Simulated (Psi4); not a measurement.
# PBE/6-31G(d) (spherical functions) run of C4H6O2 (methyl acrylate), part 2 of 2

Psi4 1.11. The steps go on from the part before.

## 3. The distorted shape at the same level

calc.dat reads:

```
memory 1600 MB

molecule geom {
  0 1
  C     -2.122274     1.315277     0.123283
  C     -0.831874     1.210377     0.407483
  C     -0.066174     0.015277    -0.005817
  O     -0.573100    -1.071600    -0.696400
  O      1.213726     0.116077     0.380783
  C      2.039126    -0.988023     0.029783
  H     -2.626374     0.521177    -0.416517
  H     -2.699474     2.183177     0.417783
  H     -0.289974     1.979977     0.944683
  H      2.064426    -1.119423    -1.053017
  H      3.031026    -0.751523     0.408383
  H      1.665226    -1.906623     0.484583
  units angstrom
  symmetry c1
  no_reorient
  no_com
}

set globals {
  basis 6-31G*
  puream true
  e_convergence 1e-09
  d_convergence 1e-08
  scf_type pk
  dft_radial_points 99
  dft_spherical_points 590
}

e_tot, wfn = gradient("pbe", return_wfn=True)
print_variables()
```

Started as:

```
psi4 -n 1 calc.dat calc.out
```

calc.out:

```text
Psi4 1.11 release

gradient() will perform analytic gradient computation.

   => Loading Basis Set <=

    Name: 6-31G*
    Role: ORBITAL
    Keyword: BASIS

         ---------------------------------------------------------
                                   SCF
                              RKS Reference
                        1 Threads,   1525 MiB Core
         ---------------------------------------------------------

  ==> Geometry <==

    Molecular point group: c1
    Full point group: C1

    Geometry (in Angstrom), charge = 0, multiplicity = 1:

       Center              X                  Y                   Z               Mass
    ------------   -----------------  -----------------  -----------------  -----------------
         C           -2.122274000000     1.315277000000     0.123283000000    12.000000000000
         C           -0.831874000000     1.210377000000     0.407483000000    12.000000000000
         C           -0.066174000000     0.015277000000    -0.005817000000    12.000000000000
         O           -0.573100000000    -1.071600000000    -0.696400000000    15.994914619570
         O            1.213726000000     0.116077000000     0.380783000000    15.994914619570
         C            2.039126000000    -0.988023000000     0.029783000000    12.000000000000
         H           -2.626374000000     0.521177000000    -0.416517000000     1.007825032230
         H           -2.699474000000     2.183177000000     0.417783000000     1.007825032230
         H           -0.289974000000     1.979977000000     0.944683000000     1.007825032230
         H            2.064426000000    -1.119423000000    -1.053017000000     1.007825032230
         H            3.031026000000    -0.751523000000     0.408383000000     1.007825032230
         H            1.665226000000    -1.906623000000     0.484583000000     1.007825032230

  Running in c1 symmetry.

  Rotational constants: A =      0.29764  B =      0.07841  C =      0.06279 [cm^-1]
  Rotational constants: A =   8923.04140  B =   2350.67781  C =   1882.50508 [MHz]
  Nuclear repulsion =  223.570552885587603

  Charge       = 0
  Multiplicity = 1
  Electrons    = 46
  Nalpha       = 23
  Nbeta        = 23

  ==> Algorithm <==

  SCF Algorithm Type is PK.
  DIIS enabled.
  MOM disabled.
  Fractional occupation disabled.
  Guess Type is SAD.
  Energy threshold   = 1.00e-09
  Density threshold  = 1.00e-08
  Integral threshold = 1.00e-12

  ==> Primary Basis <==

  Basis Set: 6-31G*
    Blend: 6-31G*
    Number of shells: 48
    Number of basis functions: 96
    Number of Cartesian functions: 102
    Spherical Harmonics?: true
    Max angular momentum: 2

  ==> DFT Potential <==

   => LibXC <=

    Version 7.1.2

   => Composite Functional: PBE <=

    PBE GGA Exchange-Correlation Functional

    Deriv               =              1
    GGA                 =           TRUE
    Meta                =          FALSE

    Exchange Hybrid     =          FALSE
    MP2 Hybrid          =          FALSE

   => Exchange Functionals <=

    1.0000     XC_GGA_X_PBE

   => Correlation Functionals <=

    1.0000     XC_GGA_C_PBE

   => LibXC Density Thresholds  <==

    XC_GGA_C_PBE:  1.00E-12
    XC_GGA_X_PBE:  1.00E-15

   => Molecular Quadrature <=

    Radial Scheme          =       TREUTLER
    Pruning Scheme         =           NONE
    Nuclear Scheme         =       TREUTLER

    Blocking Scheme        =         OCTREE
    BS radius alpha        =              1
    Pruning alpha          =              1
    Radial Points          =             99
    Spherical Points       =            590
    Total Points           =         654897
    Total Blocks           =           4686
    Max Points             =            256
    Max Functions          =             93
    Weights Tolerance      =       1.00E-15

  ==> Integral Setup <==

  Using in-core PK algorithm.
   Calculation information:
      Number of atoms:                  12
      Number of AO shells:              48
      Number of primitives:            114
      Number of atomic orbitals:       102
      Number of basis functions:        96

      Integral cutoff                 1.00e-12
      Number of threads:                 1

  Performing in-core PK
  Using 21682992 doubles for integral storage.
  We computed 601177 shell quartets total.
  Whereas there are 692076 unique shell quartets.

  ==> DiskJK: Disk-Based J/K Matrices <==

    J tasked:                  Yes
    K tasked:                   No
    wK tasked:                  No
    Memory [MiB]:              648
    Schwarz Cutoff:          1E-12

  Cached 33.3% of DFT collocation blocks in 0.457 [GiB].

  Minimum eigenvalue in the overlap matrix is 3.2934178615E-03.
  Reciprocal condition number of the overlap matrix is 7.0115660819E-04.
    Using symmetric orthogonalization.

  ==> Pre-Iterations <==

  SCF Guess: Superposition of Atomic Densities via on-the-fly atomic UHF (no occupation information).

   -------------------------
    Irrep   Nso     Nmo
   -------------------------
     A         96      96
   -------------------------
    Total      96      96
   -------------------------

  ==> Iterations <==

                        Total Energy        Delta E     RMS |[F,P]|

   @RKS iter SAD:  -305.30396911412231   -3.05304e+02   0.00000e+00
   @RKS iter   1:  -305.67362680325141   -3.69658e-01   9.38192e-03 ADIIS/DIIS
   @RKS iter   2:  -304.66093466467396    1.01269e+00   1.78427e-02 ADIIS/DIIS
   @RKS iter   3:  -305.80038863225076   -1.13945e+00   7.84046e-03 ADIIS/DIIS
   @RKS iter   4:  -306.06273429025487   -2.62346e-01   1.50402e-03 ADIIS/DIIS
   @RKS iter   5:  -306.06527935324971   -2.54506e-03   1.24729e-03 ADIIS/DIIS
   @RKS iter   6:  -306.07094293419829   -5.66358e-03   2.29030e-04 ADIIS/DIIS
   @RKS iter   7:  -306.07111017380595   -1.67240e-04   1.03663e-04 ADIIS/DIIS
   @RKS iter   8:  -306.07115369577031   -4.35220e-05   3.93000e-05 DIIS
   @RKS iter   9:  -306.07115973550225   -6.03973e-06   1.73820e-05 DIIS
   @RKS iter  10:  -306.07116109426187   -1.35876e-06   1.79545e-06 DIIS
   @RKS iter  11:  -306.07116111039130   -1.61294e-08   3.70423e-07 DIIS
   @RKS iter  12:  -306.07116111089226   -5.00961e-10   1.31479e-07 DIIS
   @RKS iter  13:  -306.07116111097281   -8.05471e-11   3.34594e-08 DIIS
   @RKS iter  14:  -306.07116111097861   -5.79803e-12   5.59847e-09 DIIS
  Energy and wave function converged.

  ==> Post-Iterations <==

   Electrons on quadrature grid:
      Ntotal   =   45.9999996958 ; deviation = -3.042e-07

    Orbital Energies [Eh]
    ---------------------

    Doubly Occupied:

       1A    -18.830388     2A    -18.744990     3A    -10.018516
       4A     -9.940367     5A     -9.911890     6A     -9.905950
       7A     -1.011093     8A     -0.850670     9A     -0.725923
      10A     -0.668695    11A     -0.564940    12A     -0.500297
      13A     -0.459697    14A     -0.429092    15A     -0.428631
      16A     -0.379868    17A     -0.368298    18A     -0.335196
      19A     -0.331259    20A     -0.301412    21A     -0.259778
      22A     -0.231918    23A     -0.201721

    Virtual:

      24A     -0.086050    25A      0.030219    26A      0.083136
      27A      0.085575    28A      0.102887    29A      0.119478
      30A      0.129534    31A      0.146487    32A      0.149212
      33A      0.199745    34A      0.266309    35A      0.293180
      36A      0.310343    37A      0.454729    38A      0.479197
      39A      0.497416    40A      0.509294    41A      0.523824
      42A      0.528857    43A      0.569865    44A      0.576715
      45A      0.619386    46A      0.628529    47A      0.681422
      48A      0.779049    49A      0.794332    50A      0.797724
      51A      0.803321    52A      0.819227    53A      0.861291
      54A      0.875054    55A      0.905905    56A      0.913941
      57A      0.938215    58A      1.008492    59A      1.016187
      60A      1.055650    61A      1.112067    62A      1.165754
      63A      1.213396    64A      1.253019    65A      1.306221
      66A      1.314121    67A      1.392901    68A      1.440871
      69A      1.534917    70A      1.589358    71A      1.639044
      72A      1.681243    73A      1.772860    74A      1.794873
      75A      1.818439    76A      1.844157    77A      1.906654
      78A      1.921948    79A      1.931468    80A      1.998145
      81A      2.029584    82A      2.031646    83A      2.094406
      84A      2.190360    85A      2.191270    86A      2.239532
      87A      2.265875    88A      2.358539    89A      2.409488
      90A      2.517428    91A      2.567254    92A      2.607784
      93A      2.657376    94A      2.764029    95A      2.962710
      96A      3.041972

    Final Occupation by Irrep:
              A
    DOCC [    23 ]
    NA   [    23 ]
    NB   [    23 ]

  @RKS Final Energy:  -306.07116111097861

   => Energetics <=

    Nuclear Repulsion Energy =            223.5705528855876025
    One-Electron Energy =                -859.4335582371480768
    Two-Electron Energy =                 370.4302496015427550
    DFT Exchange-Correlation Energy =     -40.6384053609609310
    Empirical Dispersion Energy =           0.0000000000000000
    VV10 Nonlocal Energy =                  0.0000000000000000
    Total Energy =                       -306.0711611109786077

Computation Completed

Properties will be evaluated at   0.000000,   0.000000,   0.000000 [a0]

Properties computed using the SCF density matrix

 Multipole Moments:

 ------------------------------------------------------------------------------------
     Multipole            Electronic (a.u.)      Nuclear  (a.u.)        Total (a.u.)
 ------------------------------------------------------------------------------------

 L = 1.  Multiply by 2.5417464519 to convert [e a0] to [Debye]
 Dipole X            :         -0.2745290            0.7231755            0.4486465
 Dipole Y            :         -4.2866046            4.8755425            0.5889379
 Dipole Z            :         -2.5838530            3.0034438            0.4195908
 Magnitude           :                                                    0.8509924

 ------------------------------------------------------------------------------------

	total time  =         33 seconds =       0.55 minutes

         ------------------------------------------------------------
                                   SCF GRAD
         ------------------------------------------------------------

  ==> Geometry <==

    Molecular point group: c1
    Full point group: C1

    Geometry (in Angstrom), charge = 0, multiplicity = 1:

       Center              X                  Y                   Z               Mass
    ------------   -----------------  -----------------  -----------------  -----------------
         C           -2.122274000000     1.315277000000     0.123283000000    12.000000000000
         C           -0.831874000000     1.210377000000     0.407483000000    12.000000000000
         C           -0.066174000000     0.015277000000    -0.005817000000    12.000000000000
         O           -0.573100000000    -1.071600000000    -0.696400000000    15.994914619570
         O            1.213726000000     0.116077000000     0.380783000000    15.994914619570
         C            2.039126000000    -0.988023000000     0.029783000000    12.000000000000
         H           -2.626374000000     0.521177000000    -0.416517000000     1.007825032230
         H           -2.699474000000     2.183177000000     0.417783000000     1.007825032230
         H           -0.289974000000     1.979977000000     0.944683000000     1.007825032230
         H            2.064426000000    -1.119423000000    -1.053017000000     1.007825032230
         H            3.031026000000    -0.751523000000     0.408383000000     1.007825032230
         H            1.665226000000    -1.906623000000     0.484583000000     1.007825032230

  Nuclear repulsion =  223.570552885587603

  ==> Basis Set <==

  Basis Set: 6-31G*
    Blend: 6-31G*
    Number of shells: 48
    Number of basis functions: 96
    Number of Cartesian functions: 102
    Spherical Harmonics?: true
    Max angular momentum: 2

  ==> DirectJKGrad: Integral-Direct SCF Gradients <==

    Gradient:                    1
    J tasked:                  Yes
    K tasked:                   No
    wK tasked:                  No
    Integrals threads:           1
    Schwarz Cutoff:          1E-12

  ==> DFT Potential <==

   => LibXC <=

    Version 7.1.2

   => Composite Functional: PBE <=

    PBE GGA Exchange-Correlation Functional

    Deriv               =              1
    GGA                 =           TRUE
    Meta                =          FALSE

    Exchange Hybrid     =          FALSE
    MP2 Hybrid          =          FALSE

   => Exchange Functionals <=

    1.0000     XC_GGA_X_PBE

   => Correlation Functionals <=

    1.0000     XC_GGA_C_PBE

   => LibXC Density Thresholds  <==

    XC_GGA_C_PBE:  1.00E-12
    XC_GGA_X_PBE:  1.00E-15

   => Molecular Quadrature <=

    Radial Scheme          =       TREUTLER
    Pruning Scheme         =           NONE
    Nuclear Scheme         =       TREUTLER

    Blocking Scheme        =         OCTREE
    BS radius alpha        =              1
    Pruning alpha          =              1
    Radial Points          =             99
    Spherical Points       =            590
    Total Points           =         654897
    Total Blocks           =           4686
    Max Points             =            256
    Max Functions          =             93
    Weights Tolerance      =       1.00E-15

  -Total Gradient:
     Atom            X                  Y                   Z
    ------   -----------------  -----------------  -----------------
       1        0.016606872456    -0.002191982389     0.003215980612
       2       -0.015205390073     0.013768139515     0.003095572560
       3        0.050708342381     0.094010176717     0.061506699999
       4       -0.052161088613    -0.107814923393    -0.068988653528
       5        0.005419995436    -0.002767077233     0.000003673586
       6       -0.004827029977     0.005501172402     0.001552491857
       7        0.003047970873     0.005307812474     0.003529012322
       8        0.004471794424    -0.005946147038    -0.001883382117
       9       -0.004967270301    -0.004681254124    -0.003701969466
      10        0.000651157300     0.001114138876     0.006989961511
      11       -0.006814836594    -0.002203703615    -0.002909128438
      12        0.003077441602     0.005908559545    -0.002405657844

	total time  =          8 seconds =       0.13 minutes

  Variable Map:
  ----------------------------------------------------------------------------
  "CURRENT ENERGY"              =>    -306.071161110979
  "CURRENT REFERENCE ENERGY"    =>    -306.071161110979
  "DD SOLVATION ENERGY"         =>       0.000000000000
  "DFT FUNCTIONAL TOTAL ENERGY" =>    -306.071161110979
  "DFT TOTAL ENERGY"            =>    -306.071161110979
  "DFT VV10 ENERGY"             =>       0.000000000000
  "DFT XC ENERGY"               =>     -40.638405360961
  "GRID ELECTRONS ALPHA"        =>      22.999999847901
  "GRID ELECTRONS BETA"         =>      22.999999847901
  "GRID ELECTRONS TOTAL"        =>      45.999999695803
  "NUCLEAR REPULSION ENERGY"    =>     223.570552885588
  "ONE-ELECTRON ENERGY"         =>    -859.433558237148
  "PCM POLARIZATION ENERGY"     =>       0.000000000000
  "PE ENERGY"                   =>       0.000000000000
  "SCF ITERATION ENERGY"        =>    -306.071161110979
  "SCF ITERATIONS"              =>      14.000000000000
  "SCF TOTAL ENERGY"            =>    -306.071161110979
  "TWO-ELECTRON ENERGY"         =>     370.430249601543
  "XC GRID RADIAL POINTS"       =>      99.000000000000
  "XC GRID SPHERICAL POINTS"    =>     590.000000000000
  "XC GRID TOTAL POINTS"        =>  654897.000000000000

  Array Variable Map:
  ----------------------------------------------------------------------------
  "CURRENT DIPOLE"              =>       0.448646520726 ... 0.419590797053 1 by 3
  "CURRENT GRADIENT"            =>       0.016606872456 ... -0.002405657844 12 by 3
  "DFT TOTAL GRADIENT"          =>       0.016606872456 ... -0.002405657844 12 by 3
  "SCF DIPOLE"                  =>       0.448646520726 ... 0.419590797053 1 by 3
  "SCF TOTAL ENERGIES"          =>    -305.303969114122 ... -306.071161110979 1 by 15
  "SCF TOTAL GRADIENT"          =>       0.016606872456 ... -0.002405657844 12 by 3

    Psi4 run time: 0:00:41.18
```

Run time: 43 s. Hardware: 1 thread of Intel Xeon Platinum 8488C (Sapphire Rapids), shared host; peak memory 0.89 GiB.

## 4. Summary of results

This closing draws on all 2 parts.

At PBE/6-31G* (spherical functions):

| quantity | value |
| --- | --- |
| first shape: total energy | -306.09445 Eh |
| first shape: dipole moment | 1.46 D |
| first shape: HOMO energy | -5.99 eV |
| first shape: LUMO energy | -1.88 eV |
| first shape: HOMO–LUMO gap | 4.11 eV |
| first shape: largest force on an atom | 2.052 eV/Å |
| distorted shape: total energy | -306.07116 Eh |
| distorted shape: dipole moment | 2.16 D |
| distorted shape: HOMO energy | -5.49 eV |
| distorted shape: LUMO energy | -2.34 eV |
| distorted shape: HOMO–LUMO gap | 3.15 eV |
| distorted shape: largest force on an atom | 7.107 eV/Å |
| energy change with the C3–O4 bond stretched from 1.203 to 1.384 Å | 0.634 eV |

What this shows: With the C3–O4 bond stretched from 1.203 to 1.384 Å the energy rises by 0.63 eV (61.1 kJ/mol). The first shape isn't relaxed at this level, so the change isn't measured from a minimum. The largest force (first shape) is 2.05 eV/Å: the shape isn't a stationary point for this species at this level.
